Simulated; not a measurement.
## Volume per atom (Å³) in related cells

A. Zr (hcp, P6₃/mmc)
B. ZrN (rock salt, Fm-3m)
C. Nb (bcc, Im-3m)
D. NbN (rock salt, Fm-3m)

Plane-wave PAW calculations with the program, its default PAW set. Each column's cells are at rest at that level. The structures are the rest points that the relaxations reached, not proven lowest. No Hubbard U is applied.

```tsv
cell	PBE	r2SCAN (own geometry)
A	23.40	23.52
B	12.12	12.05
C	18.16	18.04
D	10.81	10.73
```

With PBE the value is lowest for D and highest for A. With r2SCAN (own geometry) the value is lowest for D and highest for A.
